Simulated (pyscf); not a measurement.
`[CH3][CH2][NH]` [doublet] → `[CH2]1[CH2][NH]1` + `[H]` [doublet], a ring closure with loss of a group (doublet surface; C–H broken, C–N formed). Single points on ωB97X-D3(BJ)/def2-SVP structures (PySCF, gas phase). MP2 and CC: frozen core, UHF for open shells. ΔMP2 is the change of the MP2 total energy from the triple- to the quadruple-zeta basis. Energies in kJ/mol from the reactant's lowest minimum found.

Small-basis levels: PySCF, no dispersion term, spherical d functions. Open shells are spin-unrestricted. 

Q: In single points HF/3-21G puts the saddle at 375.3 kJ/mol and the reaction energy at +288.8 kJ/mol. Should these be trusted to within a few kcal/mol? Compare with CCSD(T)/def2-TZVPP + ΔMP2(QZVPP).

A: CCSD(T)/def2-TZVPP + ΔMP2(QZVPP) gives ΔE‡ = 263.5 kJ/mol and ΔE = +211.6 kJ/mol. HF/3-21G lies 111.8 kJ/mol over it in the barrier and 77.2 kJ/mol over it in the reaction energy, so on this step it does not hold to within 12.6 kJ/mol. CCSD(T)/def2-TZVPP + ΔMP2(QZVPP) has limits of its own. The same reactants have a lower exit, to H₂C=NH + CH₃• (barrier +123.9 kJ/mol at ωB97M-D3(BJ)/def2-TZVP, against +268.3 kJ/mol here). H₃C–CH₂–NH• lies 37.3 kJ/mol over its isomer H₃C–CH•–NH₂ (electronic energy, ωB97M-D3(BJ)/def2-TZVP). cyclic C₂H₅N (SMILES C1CN1) lies 79.5 kJ/mol over its isomer H₃C–CH=NH (electronic energy, ωB97M-D3(BJ)/def2-TZVP). One saddle was located; it need not be the lowest between these sides. The CCSD(T) − MP2 part came from the unnamed code, without density fitting, on the same reference.
